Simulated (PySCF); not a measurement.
A molecule has these computed properties:

```
Property                                                                                           Result
---------------------------------------------------------------------------------------------  ----------
mean static polarisability (HF/def2-TZVPD, PySCF; gas phase, geometry B3LYP-D3(BJ)/def2-SVP)   28.3 bohr³
mean static polarisability (PBE/def2-TZVPD, PySCF; gas phase, geometry B3LYP-D3(BJ)/def2-SVP)  31.4 bohr³
highest occupied level (PBE0/def2-TZVPD, PySCF; gas phase, geometry PBE-D3(BJ)/def2-SVP)        -16.38 eV
orbital gap (PBE0/def2-TZVPD, PySCF; gas phase, geometry PBE-D3(BJ)/def2-SVP)                     6.25 eV
orbital gap (PBE/def2-TZVPD, PySCF; gas phase, geometry B3LYP-D3(BJ)/def2-SVP)                    3.93 eV
mean static polarisability (PBE0/def2-TZVPD, PySCF; gas phase, geometry PBE-D3(BJ)/def2-SVP)   30.6 bohr³
orbital gap (HF/def2-TZVPD, PySCF; gas phase, geometry B3LYP-D3(BJ)/def2-SVP)                    13.79 eV
highest occupied level (HF/def2-TZVPD, PySCF; gas phase, geometry B3LYP-D3(BJ)/def2-SVP)        -19.56 eV
highest occupied level (PBE/def2-TZVPD, PySCF; gas phase, geometry B3LYP-D3(BJ)/def2-SVP)       -14.91 eV
```

Q: Which substance is it?
A) AlF2+ (SMILES [F][Al+][F])
B) CBrF2+ (SMILES F[C+](F)Br)
C) C2H4O2 (SMILES CC(=O)O)
D) CH3Mg+ (SMILES [CH3][Mg+])

A: B, CBrF2+ (SMILES F[C+](F)Br). The others differ: C2H4O2 (SMILES CC(=O)O) has highest occupied level -6.50 eV (PBE/def2-TZVPD, PySCF; gas phase, geometry PBE0-D3(BJ)/def2-SVP) and highest occupied level -12.43 eV (HF/def2-TZVPD, PySCF; gas phase, geometry PBE0-D3(BJ)/def2-SVP); CH3Mg+ (SMILES [CH3][Mg+]) has orbital gap 2.95 eV (PBE/def2-TZVPD, PySCF; gas phase, geometry PBE0-D3(BJ)/def2-TZVP) and mean static polarisability 40.9 bohr³ (PBE/def2-TZVPD, PySCF; gas phase, geometry PBE0-D3(BJ)/def2-TZVP); AlF2+ (SMILES [F][Al+][F]) has mean static polarisability 14.9 bohr³ (PBE0/def2-TZVPD, PySCF; gas phase, geometry B3LYP-D3(BJ)/def2-TZVP) and mean static polarisability 16.5 bohr³ (PBE/def2-TZVPD, PySCF; gas phase, geometry B3LYP-D3(BJ)/def2-TZVP).
